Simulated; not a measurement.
Program: an electronic-structure code.

The input (input.yaml):

```yaml
crystal:
  periodic: [false, false, false]
  atoms:
    - { symbol: B, position_ang: [-0.044284, -0.066521, -0.095637] }
    - { symbol: F, position_ang: [0.141624, -0.167054, 1.221905] }
    - { symbol: O, position_ang: [0.954512, -0.366314, -0.944357] }
    - { symbol: H, position_ang: [1.767575, -0.643398, -0.497004] }
    - { symbol: H, position_ang: [-1.107926, 0.291387, -0.524807] }
basis:
  gaussian: { orbitals: def2-SVP }
hamiltonian:
  xc: b3lyp
  dispersion: d4
md:
  timestep: 1000.0
  n_steps: 25
  ensemble: nvt_nose_hoover
  temperature: 1000.0
  initial_velocities: maxwell_boltzmann
  seed: 421908
```

Command:

```bash
$ dft run input.yaml --threads 1 --pin off --max-ram 2048MiB --backend cpu --events-out ev --progress --plain --runs-dir out
```

Task: What happens when this is run, and what is wrong with the input?

Result: The time step is many times too long. The program accepted the input, but its numbers aren't properties of this system. The run was cut off at its time limit.

```
md step     0: t =     0.00 fs  T =  1000.0 K  F+E_penalty+E_count = -5471.68373961 eV  E_kin = 0.387780 eV  conserved = -5471.29595961 eV  (21 SCF iters)
[... lines left out ...]
Error: SIGTERM received: run cancelled behind 804 evaluations of the mean field
```

Run time: the B3LYP-D4/def2-SVP dynamics run behind this (5 atoms in its input) was stopped at its time limit after 90 s of wall time on one thread of Arm Neoverse V1, with a peak memory of 0.11 GiB. The host was shared, and the program was a development build.
